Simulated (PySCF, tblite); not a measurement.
# C₃H₈N+: Lewis adducts, part 3 of 4

tblite 0.8.0 and PySCF 2.14.0. Atoms count from 0.

### Step 20. Relaxing the molecule at PBE0-D3(BJ)/def2-SVP

This step treats C₃H₁₁N₂+, `C=[N+](C)C.N`.

What the job is given:

```
{"job": {"xc": "PBE0", "basis": "def2-SVP", "d3": "d3bj", "grid": 1, "kind": "geom"}, "charge": 1, "multiplicity": 1}
C     -0.640708     0.790930     0.983645
N     -0.039961     0.182833    -0.012224
C      1.326632    -0.281359     0.084107
C     -0.767523    -0.314637    -1.159043
H     -1.574098     1.291448     0.755974
H     -0.003261     1.310417     1.688566
H      1.365353    -1.370352     0.151976
H      1.817859     0.149650     0.952554
H      1.875371     0.020170    -0.808131
H     -1.761475     0.123072    -1.200490
H     -0.232932    -0.046984    -2.070193
H     -0.855170    -1.402692    -1.127362
N     -1.352525    -0.416690     2.205813
H     -1.798496     0.106261     2.955966
H     -2.043883    -1.006049     1.748175
H     -0.613535    -0.999057     2.592974
```

What it wrote:

```text
step   0  E = -229.75913825  max force = 0.012635
step   1  E = -229.76102914  max force = 0.002881
step   2  E = -229.76137734  max force = 0.001033
step   3  E = -229.75886738  max force = 0.017032
step   4  E = -229.76138572  max force = 0.004239
step   5  E = -229.76162625  max force = 0.001374
step   6  E = -229.76166412  max force = 0.000480
step   7  E = -229.76167663  max force = 0.000260
optimisation converged
```

Wall time 48 s (1 thread of Intel Xeon Platinum 8488C, shared host); peak memory 0.55 GiB.

Step by step: (the energy doesn't fall at every step)

| step | energy from step 0 (eV) | largest force component (eV/Å) |
| --- | --- | --- |
| 0 | 0.0000 | 0.6497 |
| 1 | -0.0515 | 0.1481 |
| 2 | -0.0609 | 0.0531 |
| 3 | 0.0074 | 0.8758 |
| 4 | -0.0612 | 0.2180 |
| 5 | -0.0677 | 0.0707 |
| 6 | -0.0687 | 0.0247 |
| 7 | -0.0691 | 0.0134 |

Close pairs (by a distance rule), those that changed most:

| bond | before (Å) | after (Å) | change (Å) |
| --- | --- | --- | --- |
| C0–N12 | 1.860 | 1.661 | -0.199 |
| C0–N1 | 1.312 | 1.356 | +0.043 |
| C0–H5 | 1.083 | 1.098 | +0.015 |
| C0–H4 | 1.083 | 1.098 | +0.015 |
| C2–H6 | 1.092 | 1.106 | +0.014 |
| C3–H11 | 1.092 | 1.106 | +0.014 |
| C2–H7 | 1.087 | 1.099 | +0.012 |
| C3–H9 | 1.087 | 1.099 | +0.012 |

Where it ended (Å):

```
C    -0.6818    0.6951    1.0799
N    -0.0394    0.1624    0.0113
C     1.3331   -0.2877    0.1224
C    -0.7793   -0.2782   -1.1537
H    -1.5810    1.2679    0.8161
H    -0.0263    1.2634    1.7534
H     1.4131   -1.3768    0.2958
H     1.8400    0.2401    0.9427
H     1.8750   -0.0598   -0.8076
H    -1.7401    0.2522   -1.2162
H    -0.2089   -0.0460   -2.0655
H    -0.9728   -1.3668   -1.1505
N    -1.3168   -0.4266    2.1274
H    -1.7963    0.0166    2.9202
H    -1.9946   -1.0293    1.6486
H    -0.5793   -1.0307    2.5058
```

| at the end point | value |
| --- | --- |
| point group (found at 0.08 Å tolerance) | Cs |
| rotational constants (GHz, main isotopes) | 6.742, 3.500, 2.807 |

### Step 21. Single point (NH₃): wB97X-D3(BJ)/ma-def2-SVP

Geometry: PBE0-D3(BJ)/def2-SVP.

What the job is given:

```
{"job": {"kind": "sp", "xc": "wB97X", "basis": "ma-def2-SVP", "d3": "d3bj", "grid": 2}, "charge": 0, "multiplicity": 1}
N      0.010296    -0.007055     0.292197
H     -0.572889    -0.731944    -0.125557
H     -0.345204     0.872398    -0.082311
H      0.930710    -0.126319    -0.130522
```

What it wrote:

```text
coarse grid: 2928 points
cycle   1  E = -56.5210625173  dE = -1.441e-01  |g| = 2.802e-01  |ddm| = 1.544e+00
cycle   2  E = -56.5305505828  dE = -9.488e-03  |g| = 2.204e-01  |ddm| = 3.732e-01
cycle   3  E = -56.5403482339  dE = -9.798e-03  |g| = 2.294e-02  |ddm| = 1.446e-01
cycle   4  E = -56.5404865666  dE = -1.383e-04  |g| = 4.807e-03  |ddm| = 2.092e-02
cycle   5  E = -56.5404978156  dE = -1.125e-05  |g| = 6.579e-04  |ddm| = 9.100e-03
cycle   6  E = -56.5404981483  dE = -3.327e-07  |g| = 9.611e-05  |ddm| = 2.169e-03
final grid: 27112 points
cycle   7  E = -56.5403597081  dE = -4.580e-06  |g| = 1.865e-03  |ddm| = 4.276e-03
cycle   8  E = -56.5403599580  dE = -2.499e-07  |g| = 1.704e-03  |ddm| = 2.248e-03
cycle   9  E = -56.5403605498  dE = -5.918e-07  |g| = 8.305e-05  |ddm| = 1.026e-03
cycle  10  E = -56.5403605553  dE = -5.509e-09  |g| = 1.994e-05  |ddm| = 1.472e-04
converged SCF energy = -56.5403605553
```

It took 0.28 s on 1 thread of Intel Xeon Platinum 8488C, shared host.

### Step 22. Single point (NH₃): wB97X-D3(BJ)/ma-def2-SVP in dichloromethane

Geometry: PBE0-D3(BJ)/def2-SVP.

What the job is given:

```
{"job": {"kind": "sp", "xc": "wB97X", "basis": "ma-def2-SVP", "d3": "d3bj", "grid": 2, "solvent": "dichloromethane"}, "charge": 0, "multiplicity": 1}
N      0.010296    -0.007055     0.292197
H     -0.572889    -0.731944    -0.125557
H     -0.345204     0.872398    -0.082311
H      0.930710    -0.126319    -0.130522
```

What it wrote:

```text
final grid: 27112 points
cycle   1  E = -56.5478354731  dE = -6.984e-04  |g| = 1.447e-02  |ddm| = 1.122e-01
cycle   2  E = -56.5479246056  dE = -8.913e-05  |g| = 1.018e-02  |ddm| = 3.709e-02
cycle   3  E = -56.5479537950  dE = -2.919e-05  |g| = 2.887e-03  |ddm| = 1.140e-02
cycle   4  E = -56.5479623725  dE = -8.578e-06  |g| = 5.015e-04  |ddm| = 1.394e-02
cycle   5  E = -56.5479627248  dE = -3.523e-07  |g| = 1.142e-04  |ddm| = 2.706e-03
cycle   6  E = -56.5479627405  dE = -1.562e-08  |g| = 1.708e-05  |ddm| = 5.631e-04
cycle   7  E = -56.5479627407  dE = -2.943e-10  |g| = 1.649e-06  |ddm| = 5.704e-05
converged SCF energy = -56.5479627407
```

It took 0.31 s on 1 thread of Intel Xeon Platinum 8488C, shared host.

### Step 23. Lewis adducts: wB97X-D3(BJ)/ma-def2-SVP

This step combines the energies above: geometries from PBE0-D3(BJ)/def2-SVP, zero-point and thermal terms from GFN2-xTB.

What the job is given:

```
{"job": {"kind": "la", "atoms": [0], "partners": ["H-", "CH3-", "NH3", "NMe3"], "geom": {"xc": "PBE0", "basis": "def2-SVP", "d3": "d3bj", "grid": 1}, "level": {"xc": "wB97X", "basis": "ma-def2-SVP", "d3": "d3bj", "solvents": ["dichloromethane"]}}, "charge": 1, "multiplicity": 1}
C     -0.633999     0.906578     0.990148
N     -0.090065     0.128794     0.136856
C      1.318875    -0.256165     0.219983
C     -0.834108    -0.436606    -0.988624
H     -1.691761     1.169894     0.890928
H     -0.040665     1.307386     1.818025
H      1.381575    -1.351065     0.294324
H      1.787898     0.208161     1.094685
H      1.827945     0.068199    -0.698733
H     -1.873078    -0.088967    -0.969260
H     -0.348953    -0.125038    -1.924473
H     -0.801030    -1.533086    -0.918130
```

Output (the driver's rows laid out field by field):

```text
Lewis adducts, wB97X-D3(BJ)/ma-def2-SVP // PBE0-D3(BJ)/def2-SVP

row 1
  formula                 C3H9N
  charge                  0
  multiplicity            1
  smiles                  CN(C)C
  kept                    yes
  pieces                  1
  point_group             C3v
  partner                 H-
  start_atom              0
  bound_to                0 C 1.116
  nearest                 0 C 1.116
  parent_bonds_kept       yes
  electronic              852.35
  enthalpy                828.69
  free_energy             795.6
  solution                dichloromethane 318.83
  partner_charge          0.086

row 2
  formula                 C4H11N
  charge                  0
  multiplicity            1
  smiles                  CCN(C)C
  kept                    yes
  pieces                  1
  point_group             Cs
  partner                 CH3-
  start_atom              0
  bound_to                0 C 1.528
  nearest                 0 C 1.528
  parent_bonds_kept       yes
  electronic              914.74
  enthalpy                886.8
  free_energy             840.3
  solution                dichloromethane 397.29
  partner_charge          -0.027

row 3
  formula                 C3H11N2
  charge                  1
  multiplicity            1
  smiles                  CN(C)C[NH3+]
  kept                    yes
  pieces                  1
  point_group             Cs
  partner                 NH3
  start_atom              0
  bound_to                0 C 1.661
  nearest                 0 C 1.661
  parent_bonds_kept       yes
  faults                  thermal_terms_from_another_structure
  electronic              64.1
  enthalpy                54.71
  free_energy             14.49
  solution                dichloromethane 50.43
  partner_charge          0.553
```

It took 2.4 min on 1 thread of Intel Xeon Platinum 8488C, shared host.

Some single points behind these values are not shown above.

Energy given off on binding (kJ/mol, gas phase, 298 K for the thermal columns):

| partner | nearest atom | electronic | enthalpy | free energy |
| --- | --- | --- | --- | --- |
| H- | C0, 1.12 Å | 852.4 | 828.7 | 795.6 |
| CH3- | C0, 1.53 Å | 914.7 | 886.8 | 840.3 |
| NH3 | C0, 1.66 Å | 64.1 | 54.7 | 14.5 |

Enthalpies in a continuum (kJ/mol, same sign): dichloromethane: H- 318.8, CH3- 397.3, NH3 50.4.

The driver flags rows whose values are rough: thermal terms taken from another structure (NH3).

### Step 24. Single point (C3H8N+): BLYP-D3(BJ)/def2-SVP

Geometry: PBE0-D3(BJ)/def2-SVP.

Settings changed since step 23:

```diff
@@ -1,2 +1,2 @@
-{"job": {"kind": "la", "atoms": [0], "partners": ["H-", "CH3-", "NH3", "NMe3"], "geom": {"xc": "PBE0", "basis": "def2-SVP", "d3": "d3bj", "grid": 1}, "level": {"xc": "wB97X", "basis": "ma-def2-SVP", "d3": "d3bj", "solvents": ["dichloromethane"]}}, "charge": 1, "multiplicity": 1}
+{"job": {"kind": "sp", "xc": "BLYP", "basis": "def2-SVP", "d3": "d3bj", "grid": 2, "scf": {"level_shift": 0.3, "max_cycle": 100}}, "charge": 1, "multiplicity": 1}
 C     -0.633999     0.906578     0.990148
```

What it wrote:

```text
final grid: 87592 points
cycle   1  E = -173.3781398239  dE =  4.112e-01  |g| = 3.213e-01  |ddm| = 3.239e+00
cycle   2  E = -173.3971668488  dE = -1.903e-02  |g| = 2.482e-01  |ddm| = 5.422e-01
cycle   3  E = -173.4095975625  dE = -1.243e-02  |g| = 6.529e-02  |ddm| = 1.970e-01
cycle   4  E = -173.4107131432  dE = -1.116e-03  |g| = 1.762e-02  |ddm| = 6.807e-02
cycle   5  E = -173.4107798308  dE = -6.669e-05  |g| = 3.410e-03  |ddm| = 1.625e-02
cycle   6  E = -173.4107829952  dE = -3.164e-06  |g| = 1.134e-03  |ddm| = 4.510e-03
cycle   7  E = -173.4107834366  dE = -4.413e-07  |g| = 5.209e-04  |ddm| = 1.516e-03
cycle   8  E = -173.4107835142  dE = -7.766e-08  |g| = 1.946e-04  |ddm| = 5.195e-04
cycle   9  E = -173.4107835275  dE = -1.325e-08  |g| = 4.079e-05  |ddm| = 2.293e-04
cycle  10  E = -173.4107835292  dE = -1.721e-09  |g| = 2.054e-05  |ddm| = 8.477e-05
level shift removed, Fock matrix diagonalised once more
converged SCF energy = -173.4107835292
```

Run time: 4.6 s. Hardware: 1 thread of Intel Xeon Platinum 8488C, shared host.

### Step 25. Single point (C3H9N): BLYP-D3(BJ)/def2-SVP

Geometry: PBE0-D3(BJ)/def2-SVP.

What the job is given:

```
{"job": {"kind": "sp", "xc": "BLYP", "basis": "def2-SVP", "d3": "d3bj", "grid": 2, "scf": {"level_shift": 0.3, "max_cycle": 100}}, "charge": 0, "multiplicity": 1}
C     -0.725308     0.618362     1.171769
N     -0.013396     0.405699    -0.059832
C      1.289405    -0.167546     0.148294
C     -0.789103    -0.326415    -1.024987
H     -1.678314     1.134122     0.975416
H     -0.133201     1.254237     1.848366
H      1.257094    -1.192203     0.588222
H      1.879898     0.467202     0.827361
H      1.833037    -0.233070    -0.807175
H     -1.741764     0.191033    -1.218413
H     -0.243785    -0.393005    -1.979425
H     -1.030496    -1.366576    -0.701974
H     -0.959958    -0.326412     1.716680
```

What it wrote:

```text
final grid: 92968 points
cycle   1  E = -174.2252730047  dE =  5.359e-02  |g| = 2.738e-01  |ddm| = 3.357e+00
cycle   2  E = -174.2376601260  dE = -1.239e-02  |g| = 2.326e-01  |ddm| = 5.408e-01
cycle   3  E = -174.2485130133  dE = -1.085e-02  |g| = 4.690e-02  |ddm| = 1.570e-01
cycle   4  E = -174.2490385370  dE = -5.255e-04  |g| = 1.676e-02  |ddm| = 4.953e-02
cycle   5  E = -174.2491015383  dE = -6.300e-05  |g| = 3.840e-03  |ddm| = 1.933e-02
cycle   6  E = -174.2491064355  dE = -4.897e-06  |g| = 7.819e-04  |ddm| = 7.327e-03
cycle   7  E = -174.2491069398  dE = -5.044e-07  |g| = 3.393e-04  |ddm| = 3.242e-03
cycle   8  E = -174.2491070508  dE = -1.109e-07  |g| = 1.745e-04  |ddm| = 1.581e-03
cycle   9  E = -174.2491070787  dE = -2.792e-08  |g| = 7.540e-05  |ddm| = 7.664e-04
cycle  10  E = -174.2491070857  dE = -6.996e-09  |g| = 4.227e-05  |ddm| = 4.110e-04
level shift removed, Fock matrix diagonalised once more
converged SCF energy = -174.2491070857
```

Run time: 5.3 s. Hardware: 1 thread of Intel Xeon Platinum 8488C, shared host; peak memory 0.49 GiB.

### Step 26. Single point (H−): BLYP-D3(BJ)/aug-cc-pVQZ

Geometry: atom.

What the job is given:

```
{"job": {"kind": "sp", "xc": "BLYP", "basis": "aug-cc-pVQZ", "d3": "d3bj", "grid": 2, "scf": {"level_shift": 0.3, "max_cycle": 100}}, "charge": -1, "multiplicity": 1}
H      0.000000     0.000000     0.000000
```

What it wrote:

```text
final grid: 5376 points
cycle   1  E = -0.4452031587  dE =  4.636e-03  |g| = 3.036e-01  |ddm| = 6.140e-01
cycle   2  E = -0.5237449524  dE = -7.854e-02  |g| = 8.861e-02  |ddm| = 1.194e+00
cycle   3  E = -0.5316924667  dE = -7.948e-03  |g| = 5.446e-02  |ddm| = 3.319e-01
cycle   4  E = -0.5346473178  dE = -2.955e-03  |g| = 2.662e-02  |ddm| = 2.666e-01
cycle   5  E = -0.5356285665  dE = -9.812e-04  |g| = 1.620e-02  |ddm| = 1.882e-01
cycle   6  E = -0.5358866975  dE = -2.581e-04  |g| = 1.694e-02  |ddm| = 1.170e-01
cycle   7  E = -0.5360399481  dE = -1.533e-04  |g| = 1.578e-02  |ddm| = 6.282e-02
cycle   8  E = -0.5361702401  dE = -1.303e-04  |g| = 1.269e-02  |ddm| = 3.647e-02
cycle   9  E = -0.5362546075  dE = -8.437e-05  |g| = 9.996e-03  |ddm| = 2.553e-02
cycle  10  E = -0.5363070655  dE = -5.246e-05  |g| = 7.785e-03  |ddm| = 1.874e-02
cycle  11  E = -0.5363386994  dE = -3.163e-05  |g| = 6.091e-03  |ddm| = 1.432e-02
cycle  12  E = -0.5363579854  dE = -1.929e-05  |g| = 4.748e-03  |ddm| = 1.100e-02
cycle  13  E = -0.5363696917  dE = -1.171e-05  |g| = 3.693e-03  |ddm| = 8.485e-03
cycle  14  E = -0.5363767693  dE = -7.078e-06  |g| = 2.870e-03  |ddm| = 6.568e-03
cycle  15  E = -0.5363810446  dE = -4.275e-06  |g| = 2.229e-03  |ddm| = 5.092e-03
cycle  16  E = -0.5363836229  dE = -2.578e-06  |g| = 1.732e-03  |ddm| = 3.950e-03
cycle  17  E = -0.5363851777  dE = -1.555e-06  |g| = 1.345e-03  |ddm| = 3.066e-03
cycle  18  E = -0.5363861155  dE = -9.379e-07  |g| = 1.044e-03  |ddm| = 2.380e-03
cycle  19  E = -0.5363866810  dE = -5.654e-07  |g| = 8.106e-04  |ddm| = 1.848e-03
cycle  20  E = -0.5363870218  dE = -3.408e-07  |g| = 6.293e-04  |ddm| = 1.434e-03
cycle  21  E = -0.5363872272  dE = -2.054e-07  |g| = 4.886e-04  |ddm| = 1.114e-03
cycle  22  E = -0.5363873511  dE = -1.239e-07  |g| = 3.791e-04  |ddm| = 8.646e-04
cycle  23  E = -0.5363874258  dE = -7.464e-08  |g| = 2.942e-04  |ddm| = 6.713e-04
cycle  24  E = -0.5363874707  dE = -4.496e-08  |g| = 2.283e-04  |ddm| = 5.212e-04
cycle  25  E = -0.5363874978  dE = -2.707e-08  |g| = 1.772e-04  |ddm| = 4.045e-04
cycle  26  E = -0.5363875141  dE = -1.631e-08  |g| = 1.375e-04  |ddm| = 3.140e-04
cycle  27  E = -0.5363875239  dE = -9.818e-09  |g| = 1.067e-04  |ddm| = 2.437e-04
cycle  28  E = -0.5363875298  dE = -5.912e-09  |g| = 8.289e-05  |ddm| = 1.891e-04
level shift removed, Fock matrix diagonalised once more
converged SCF energy = -0.5363875298
```

Wall time 0.25 s (1 thread of Intel Xeon Platinum 8488C, shared host).

### Step 27. Single point (C3H9N): BLYP-D3(BJ)/def2-SVP in dimethylsulfoxide

Geometry: PBE0-D3(BJ)/def2-SVP.

What the job is given:

```
{"job": {"kind": "sp", "xc": "BLYP", "basis": "def2-SVP", "d3": "d3bj", "grid": 2, "solvent": "dimethylsulfoxide", "scf": {"level_shift": 0.3, "max_cycle": 100}}, "charge": 0, "multiplicity": 1}
C     -0.725308     0.618362     1.171769
N     -0.013396     0.405699    -0.059832
C      1.289405    -0.167546     0.148294
C     -0.789103    -0.326415    -1.024987
H     -1.678314     1.134122     0.975416
H     -0.133201     1.254237     1.848366
H      1.257094    -1.192203     0.588222
H      1.879898     0.467202     0.827361
H      1.833037    -0.233070    -0.807175
H     -1.741764     0.191033    -1.218413
H     -0.243785    -0.393005    -1.979425
H     -1.030496    -1.366576    -0.701974
H     -0.959958    -0.326412     1.716680
```

What it wrote:

```text
final grid: 92968 points
cycle   1  E = -174.2293664808  dE =  4.987e-02  |g| = 2.615e-01  |ddm| = 3.358e+00
cycle   2  E = -174.2418289003  dE = -1.246e-02  |g| = 2.103e-01  |ddm| = 4.882e-01
cycle   3  E = -174.2508173050  dE = -8.988e-03  |g| = 3.724e-02  |ddm| = 1.544e-01
cycle   4  E = -174.2511681275  dE = -3.508e-04  |g| = 1.393e-02  |ddm| = 4.755e-02
cycle   5  E = -174.2512182956  dE = -5.017e-05  |g| = 3.691e-03  |ddm| = 2.233e-02
cycle   6  E = -174.2512243635  dE = -6.068e-06  |g| = 9.761e-04  |ddm| = 9.755e-03
cycle   7  E = -174.2512254020  dE = -1.038e-06  |g| = 5.131e-04  |ddm| = 5.266e-03
cycle   8  E = -174.2512256932  dE = -2.913e-07  |g| = 2.506e-04  |ddm| = 2.828e-03
cycle   9  E = -174.2512257753  dE = -8.208e-08  |g| = 1.393e-04  |ddm| = 1.550e-03
cycle  10  E = -174.2512258009  dE = -2.561e-08  |g| = 8.231e-05  |ddm| = 8.777e-04
cycle  11  E = -174.2512258092  dE = -8.270e-09  |g| = 5.085e-05  |ddm| = 4.992e-04
level shift removed, Fock matrix diagonalised once more
converged SCF energy = -174.2512258092
```

Run time: 4.2 s. Hardware: 1 thread of Intel Xeon Platinum 8488C, shared host; peak memory 0.63 GiB.

### Step 28. Single point (C3H8N+): BLYP-D3(BJ)/def2-SVP in dimethylsulfoxide

Geometry: PBE0-D3(BJ)/def2-SVP.

What the job is given:

```
{"job": {"kind": "sp", "xc": "BLYP", "basis": "def2-SVP", "d3": "d3bj", "grid": 2, "solvent": "dimethylsulfoxide", "scf": {"level_shift": 0.3, "max_cycle": 100}}, "charge": 1, "multiplicity": 1}
C     -0.633999     0.906578     0.990148
N     -0.090065     0.128794     0.136856
C      1.318875    -0.256165     0.219983
C     -0.834108    -0.436606    -0.988624
H     -1.691761     1.169894     0.890928
H     -0.040665     1.307386     1.818025
H      1.381575    -1.351065     0.294324
H      1.787898     0.208161     1.094685
H      1.827945     0.068199    -0.698733
H     -1.873078    -0.088967    -0.969260
H     -0.348953    -0.125038    -1.924473
H     -0.801030    -1.533086    -0.918130
```

What it wrote:

```text
final grid: 87592 points
cycle   1  E = -173.4766766613  dE =  3.130e-01  |g| = 3.017e-01  |ddm| = 3.239e+00
cycle   2  E = -173.4937837189  dE = -1.711e-02  |g| = 2.276e-01  |ddm| = 4.706e-01
cycle   3  E = -173.5042097875  dE = -1.043e-02  |g| = 5.753e-02  |ddm| = 1.884e-01
cycle   4  E = -173.5050707360  dE = -8.609e-04  |g| = 1.440e-02  |ddm| = 6.307e-02
cycle   5  E = -173.5051176848  dE = -4.695e-05  |g| = 2.639e-03  |ddm| = 1.359e-02
cycle   6  E = -173.5051203297  dE = -2.645e-06  |g| = 1.132e-03  |ddm| = 3.965e-03
cycle   7  E = -173.5051208440  dE = -5.144e-07  |g| = 5.686e-04  |ddm| = 1.556e-03
cycle   8  E = -173.5051209625  dE = -1.185e-07  |g| = 1.710e-04  |ddm| = 6.112e-04
cycle   9  E = -173.5051209817  dE = -1.913e-08  |g| = 6.905e-05  |ddm| = 2.749e-04
cycle  10  E = -173.5051209863  dE = -4.680e-09  |g| = 4.042e-05  |ddm| = 1.208e-04
level shift removed, Fock matrix diagonalised once more
converged SCF energy = -173.5051209863
```

Wall time 3.4 s (1 thread of Intel Xeon Platinum 8488C, shared host); peak memory 0.6 GiB.

### Step 29. Single point (H−): BLYP-D3(BJ)/aug-cc-pVQZ in dimethylsulfoxide

Geometry: atom.

What the job is given:

```
{"job": {"kind": "sp", "xc": "BLYP", "basis": "aug-cc-pVQZ", "d3": "d3bj", "grid": 2, "solvent": "dimethylsulfoxide", "scf": {"level_shift": 0.3, "max_cycle": 100}}, "charge": -1, "multiplicity": 1}
H      0.000000     0.000000     0.000000
```

What it wrote:

```text
final grid: 5376 points
cycle   1  E = -0.6161002889  dE = -1.662e-01  |g| = 2.727e-01  |ddm| = 6.154e-01
cycle   2  E = -0.6518877078  dE = -3.579e-02  |g| = 4.112e-02  |ddm| = 9.648e-01
cycle   3  E = -0.6527551624  dE = -8.675e-04  |g| = 1.837e-02  |ddm| = 1.109e-01
cycle   4  E = -0.6529810478  dE = -2.259e-04  |g| = 6.533e-03  |ddm| = 5.616e-02
cycle   5  E = -0.6530392258  dE = -5.818e-05  |g| = 3.743e-03  |ddm| = 3.004e-02
cycle   6  E = -0.6530594575  dE = -2.023e-05  |g| = 2.488e-03  |ddm| = 1.777e-02
cycle   7  E = -0.6530670958  dE = -7.638e-06  |g| = 1.628e-03  |ddm| = 1.012e-02
cycle   8  E = -0.6530700277  dE = -2.932e-06  |g| = 1.045e-03  |ddm| = 5.799e-03
cycle   9  E = -0.6530711629  dE = -1.135e-06  |g| = 6.586e-04  |ddm| = 3.395e-03
cycle  10  E = -0.6530715991  dE = -4.362e-07  |g| = 4.114e-04  |ddm| = 2.022e-03
cycle  11  E = -0.6530717660  dE = -1.668e-07  |g| = 2.556e-04  |ddm| = 1.218e-03
cycle  12  E = -0.6530718296  dE = -6.365e-08  |g| = 1.581e-04  |ddm| = 7.399e-04
cycle  13  E = -0.6530718538  dE = -2.419e-08  |g| = 9.764e-05  |ddm| = 4.515e-04
cycle  14  E = -0.6530718630  dE = -9.180e-09  |g| = 6.023e-05  |ddm| = 2.764e-04
level shift removed, Fock matrix diagonalised once more
converged SCF energy = -0.6530718630
```

Wall time 0.14 s (1 thread of Intel Xeon Platinum 8488C, shared host).

### Step 30. Single point (C₄H₁₁N): BLYP-D3(BJ)/def2-SVP

Geometry: PBE0-D3(BJ)/def2-SVP.

What the job is given:

```
{"job": {"kind": "sp", "xc": "BLYP", "basis": "def2-SVP", "d3": "d3bj", "grid": 2, "scf": {"level_shift": 0.3, "max_cycle": 100}}, "charge": 0, "multiplicity": 1}
C     -0.715659     0.680319     1.181592
N     -0.031960     0.376314    -0.056988
C      1.251518    -0.251473     0.099564
C     -0.850615    -0.245604    -1.061662
H     -1.583747     1.317088     0.936276
H     -0.041564     1.308989     1.789481
H      1.210084    -1.309541     0.445024
H      1.860620     0.311363     0.824604
H      1.790490    -0.247219    -0.861891
H     -1.785092     0.323020    -1.191993
H     -0.322695    -0.243784    -2.029215
H     -1.127702    -1.302200    -0.843909
C     -1.187026    -0.506377     2.021499
H     -0.347156    -1.146240     2.334099
H     -1.690856    -0.153816     2.934530
H     -1.903174    -1.137351     1.472317
```

What it wrote:

```text
final grid: 114920 points
cycle   1  E = -213.4831412455  dE =  7.919e-02  |g| = 3.039e-01  |ddm| = 3.788e+00
cycle   2  E = -213.4987858014  dE = -1.564e-02  |g| = 2.469e-01  |ddm| = 6.252e-01
cycle   3  E = -213.5111787387  dE = -1.239e-02  |g| = 4.983e-02  |ddm| = 1.718e-01
cycle   4  E = -213.5117778335  dE = -5.991e-04  |g| = 2.015e-02  |ddm| = 5.457e-02
cycle   5  E = -213.5118671901  dE = -8.936e-05  |g| = 3.907e-03  |ddm| = 2.207e-02
cycle   6  E = -213.5118721341  dE = -4.944e-06  |g| = 8.234e-04  |ddm| = 8.737e-03
cycle   7  E = -213.5118727013  dE = -5.672e-07  |g| = 3.541e-04  |ddm| = 4.095e-03
cycle   8  E = -213.5118728318  dE = -1.305e-07  |g| = 2.195e-04  |ddm| = 2.152e-03
cycle   9  E = -213.5118728702  dE = -3.841e-08  |g| = 9.959e-05  |ddm| = 1.138e-03
cycle  10  E = -213.5118728800  dE = -9.786e-09  |g| = 4.702e-05  |ddm| = 6.080e-04
level shift removed, Fock matrix diagonalised once more
converged SCF energy = -213.5118728800
```

Run time: 9.1 s. Hardware: 1 thread of Intel Xeon Platinum 8488C, shared host; peak memory 0.62 GiB.

(Part 3 of 4 ends here.)
